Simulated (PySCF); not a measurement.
**CClF (SMILES F[C]Cl): UMP2/STO-6G**

What is the vertical triplet–singlet gap of CClF at UMP2/STO-6G? Input form: a Python script.

Program for the calculation: PySCF 2.14.0.

18 further runs of the same task are left out: 6 that didn't finish, 12 set aside as unsound or not needed.

## (1) The system as given

The species is CClF (3 atoms), meant as a triplet with charge 0. As SMILES, `F[C]Cl`. The coordinates come from a GFN2-xTB relaxation.

Bond lengths: F1–C2 1.332 Å, C2–Cl3 1.644 Å. Angles: F1–C2–Cl3 123.8°.

## (2) A single-point energy at UMP2/STO-6G

Contents of geometry.xyz:

```xyz
3
CClF
F     -0.998630     0.639490    -0.473520
C     -0.216580    -0.392190    -0.160770
Cl     1.215200    -0.247300     0.634290
```

Contents of run.py:

```python
from pyscf import gto, mp

mol = gto.Mole()
mol.atom = 'geometry.xyz'
mol.max_memory = 1860
mol.basis = 'sto-6g'
mol.spin = 2
mol.verbose = 3
mol.build()

hf = mol.UHF()
hf.conv_tol = 1e-10
hf.kernel()
if not hf.converged:
    hf = hf.newton().run(hf.mo_coeff, hf.mo_occ)

pt = mp.MP2(hf, frozen=7).run()
e_final = pt.e_tot
print(f'total energy: {e_final:.8f} hartree')
```

Command:

```bash
$ OMP_NUM_THREADS=1 python run.py
```

The program printed:

```text
WARN: HOMO 0.0593002000559599 >= LUMO -0.172103927213365

converged SCF energy = -594.604367087859  <S^2> = 2.0087774  2S+1 = 3.0058459
E(UMP2) = -594.656050797755  E_corr = -0.0516837098955843
E(SCS-UMP2) = -594.657098783958  E_corr = -0.0527316960990499
total energy: -594.65605080 hartree
```

Wall time 1.1 s (1 thread of Arm Neoverse V1, shared host); peak memory 0.12 GiB.

## (3) The singlet at the same level

Contents of job.py:

```python
from pyscf import gto, scf, mp

molecule = gto.M(
    atom=[
    ('F', (-0.998630, 0.639490, -0.473520)),
    ('C', (-0.216580, -0.392190, -0.160770)),
    ('Cl', (1.215200, -0.247300, 0.634290)),
],
    basis='sto-6g',
    charge=0,
    verbose=3,
    max_memory=1860,
)

mf = scf.RHF(molecule)
mf.conv_tol = 1e-10
mf.kernel()
if not mf.converged:
    mf = mf.newton().run(mf.mo_coeff, mf.mo_occ)

pt = mp.MP2(mf, frozen=7).run()
e_final = pt.e_tot
print('Final energy', e_final)
```

Command:

```bash
$ OMP_NUM_THREADS=1 python job.py
```

The program printed:

```text
converged SCF energy = -594.582930652614
E(RMP2) = -594.660439461354  E_corr = -0.0775088087397347
E(SCS-RMP2) = -594.662217213864  E_corr = -0.0792865612501858
Final energy -594.6604394613536
```

It took 1.1 s on 1 thread of Arm Neoverse V1, shared host; peak memory 0.11 GiB.

## (4) What came out

Level: UMP2/STO-6G, 7 core orbitals frozen.

| quantity | value |
| --- | --- |
| triplet: total energy | -594.65605 Eh |
| triplet: dipole moment (Hartree–Fock density) | 0.89 D |
| triplet: HOMO energy (Hartree–Fock orbitals) (highest over α and β) | -8.60 eV |
| triplet: LUMO energy (Hartree–Fock orbitals) (lowest over α and β) | 5.62 eV |
| triplet: correlation energy (7 core orbitals frozen) | -51.7 mEh |
| triplet: ⟨S²⟩ of the reference determinant | 2.009 |
| singlet: total energy | -594.66044 Eh |
| singlet: dipole moment (Hartree–Fock density) | 1.14 D |
| singlet: HOMO energy (Hartree–Fock orbitals) | -8.30 eV |
| singlet: LUMO energy (Hartree–Fock orbitals) | 5.23 eV |
| singlet: HOMO–LUMO gap (Hartree–Fock orbitals) | 13.53 eV |
| singlet: correlation energy (7 core orbitals frozen) | -77.5 mEh |
| vertical energy of the singlet above the triplet | -0.119 eV |

In words: At this shape the singlet lies 0.12 eV (11.5 kJ/mol) below the triplet. In a minimal basis such a difference can be off by several eV, whatever the method. Mulliken charges (triplet) of the mean-field density run from -0.10 on F1 to +0.18 on C2. Mulliken charges (singlet) of the mean-field density run from -0.10 on F1 to +0.18 on C2.
